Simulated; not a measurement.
Geometry (Å), basis cc-pV(D+d)Z:
```xyz
2

P      0.00000     0.00000    -0.98810
P      0.00000     0.00000     0.98810
```

Output of a run of the program:

```
Functional definition: HF
integrals: 0.03 GiB planned
793 factors; integrals over basis functions are off by at most 7.5e-8 eV
mean field: 0.14 GiB planned
mean field evaluation 1: about -18532.4842 eV, gradient 9.5e0 eV
mean field evaluation 2: about -18532.8524 eV, gradient 9.0e0 eV
mean field evaluation 4: about -18533.4207 eV, gradient 1.2e0 eV
mean field evaluation 8: about -18533.4473 eV, gradient 2.7e-3 eV
mean field evaluation 16: about -18533.4473 eV, gradient 1.3e-4 eV
mean field evaluation 32: about -18534.1735 eV, gradient 1.1e-1 eV
mean field evaluation 64: about -18534.2361 eV, gradient 4.1e0 eV
mean field evaluation 96: about -18533.4473 eV, gradient 1.3e-6 eV
mean field evaluation 128: about -18534.5136 eV, gradient 1.7e-6 eV
mean field evaluation 160: about -18534.6588 eV, gradient 1.6e-1 eV
mean field evaluation 192: about -18532.7479 eV, gradient 4.8e-1 eV
mean field evaluation 224: about -18528.9919 eV, gradient 1.1e1 eV
mean field evaluation 256: about -18534.6481 eV, gradient 3.3e-1 eV
mean field evaluation 288: about -18534.1704 eV, gradient 6.1e-4 eV
mean field evaluation 320: about -18532.7506 eV, gradient 3.2e-4 eV
mean field evaluation 352: about -18530.3027 eV, gradient 1.3e1 eV
mean field evaluation 384: about -18533.7384 eV, gradient 3.7e0 eV
mean field evaluation 416: about -18532.0517 eV, gradient 7.2e-2 eV
mean field evaluation 448: about -18529.7755 eV, gradient 9.2e0 eV
mean field evaluation 480: about -18531.0938 eV, gradient 1.8e-2 eV
mean field evaluation 512: about -18534.5135 eV, gradient 4.0e-2 eV
mean field evaluation 544: about -18532.7498 eV, gradient 2.2e-1 eV
mean field evaluation 576: about -18531.3951 eV, gradient 2.8e-1 eV
mean field evaluation 608: about -18530.8175 eV, gradient 2.0e0 eV
mean field evaluation 640: about -18531.0663 eV, gradient 7.2e-4 eV
mean field evaluation 672: about -18530.3965 eV, gradient 3.2e-2 eV
mean field evaluation 704: about -18530.1913 eV, gradient 1.8e-1 eV
mean field evaluation 736: about -18533.8145 eV, gradient 7.6e0 eV
mean field evaluation 768: about -18532.7506 eV, gradient 2.2e-3 eV
mean field evaluation 800: about -18531.7725 eV, gradient 9.2e-1 eV
mean field evaluation 832: about -18531.5303 eV, gradient 1.3e0 eV
mean field evaluation 864: about -18531.3431 eV, gradient 1.2e1 eV
mean field evaluation 896: about -18532.7479 eV, gradient 4.4e-1 eV
mean field evaluation 928: about -18531.9248 eV, gradient 7.3e-4 eV
mean field evaluation 960: about -18531.4472 eV, gradient 1.4e-3 eV
mean field evaluation 992: about -18534.5136 eV, gradient 1.1e-2 eV
mean field evaluation 1024: about -18534.5136 eV, gradient 3.1e-2 eV
mean field evaluation 1056: about -18533.4469 eV, gradient 1.5e-1 eV
mean field evaluation 1088: about -18531.4437 eV, gradient 4.2e-1 eV
mean field evaluation 1120: about -18534.5137 eV, gradient 1.6e-1 eV
mean field evaluation 1152: about -18530.9571 eV, gradient 2.8e-1 eV
mean field evaluation 1184: about -18530.3965 eV, gradient 7.1e-4 eV
mean field evaluation 1216: about -18531.0938 eV, gradient 1.1e-3 eV
mean field evaluation 1248: about -18532.0519 eV, gradient 4.3e-4 eV
mean field -18534.66108065 eV, -681.1362314693 hartree, gradient 1.1e-6 eV, S^2 1.168182; 21 other end points of the search recorded, 0 dependent functions left out
determinant -18534.66108065 eV, -681.1362314693 hartree, with singles and doubles -18540.42704857 eV, -681.3481268821 hartree
determinant -18534.17044605 eV, -681.1182009802 hartree, with singles and doubles -18539.89459952 eV, -681.3285597403 hartree
determinant -18533.44732000 eV, -681.0916265882 hartree, with singles and doubles -18539.99965723 eV, -681.3324205400 hartree
determinant -18532.75058327 eV, -681.0660219855 hartree, with singles and doubles -18537.61734509 eV, -681.2448721839 hartree
determinant -18532.05192496 eV, -681.0403467663 hartree, with singles and doubles -18537.26982267 eV, -681.2321009705 hartree
determinant -18531.92476114 eV, -681.0356735820 hartree, with singles and doubles -18537.30654342 eV, -681.2334504332 hartree
determinant -18531.44719769 eV, -681.0181234490 hartree, with singles and doubles -18536.67432539 eV, -681.2102168490 hartree
determinant -18534.66108065 eV, -681.1362314693 hartree, with singles and doubles -18540.43785965 eV, -681.3485241819 hartree
determinant -18534.17044605 eV, -681.1182009802 hartree, with singles and doubles -18539.92410494 eV, -681.3296440447 hartree
determinant -18533.44732000 eV, -681.0916265882 hartree, with singles and doubles -18539.99899473 eV, -681.3323961937 hartree
determinant -18534.51361385 eV, -681.1308121645 hartree, with singles and doubles -18540.46093168 eV, -681.3493720635 hartree
determinant -18534.51361385 eV, -681.1308121645 hartree, with singles and doubles -18540.46099225 eV, -681.3493742894 hartree
10 core orbitals not correlated
reference -18534.51361385 eV, -681.1308121645 hartree; 5, 4 occupied and 31, 32 virtual orbitals, 793 factors
second order -5.11109910 eV of doubles, -0.00000000 eV of singles
coupled cluster: 0.15 GiB planned
cycle   1  -5.60995765 eV  change   -5.0e-1 eV  update   1.0e-1
cycle   2  -6.05356470 eV  change   -4.4e-1 eV  update   5.0e-2
cycle   3  -6.30454823 eV  change   -2.5e-1 eV  update   2.4e-2
cycle   4  -6.29137737 eV  change    1.3e-2 eV  update   7.1e-3
cycle   5  -6.29964145 eV  change   -8.3e-3 eV  update   3.2e-3
cycle   6  -6.30252649 eV  change   -2.9e-3 eV  update   1.4e-3
cycle   7  -6.30128328 eV  change    1.2e-3 eV  update   5.3e-4
cycle   8  -6.30129106 eV  change   -7.8e-6 eV  update   2.5e-4
cycle   9  -6.30139312 eV  change   -1.0e-4 eV  update   8.8e-5
cycle  10  -6.30131079 eV  change    8.2e-5 eV  update   4.0e-5
cycle  11  -6.30132505 eV  change   -1.4e-5 eV  update   1.9e-5
cycle  12  -6.30133071 eV  change   -5.7e-6 eV  update   7.9e-6
cycle  13  -6.30133986 eV  change   -9.2e-6 eV  update   3.9e-6
cycle  14  -6.30134298 eV  change   -3.1e-6 eV  update   1.6e-6
cycle  15  -6.30134279 eV  change    1.9e-7 eV  update   7.9e-7
cycle  16  -6.30134174 eV  change    1.1e-6 eV  update   3.9e-7
cycle  17  -6.30134166 eV  change    8.2e-8 eV  update   1.6e-7
coupled cluster: 0.15 GiB planned
Total energy: -18540.81495551 eV, -681.3623821992 hartree
```

Question: Write an input that produces this run.

Answer: Several could match; the one computed here: 
Input:
```yaml
crystal:
  periodic: [false, false, false]
  atoms:
    - {symbol: P, position_ang: [-0.00000000, -0.00000000, -0.98809696]}
    - {symbol: P, position_ang: [0.00000000, 0.00000000, 0.98809696]}
basis:
  gaussian:
    orbitals: cc-pV_D+d_Z.json
total_charge: 1
magnetization: {spin_polarized: true, initial_magnetization: 1}
correlation: {method: ccsdt, electrons: outside_noble_gas}
```
A basis named .json is the Basis Set Exchange file of that set.
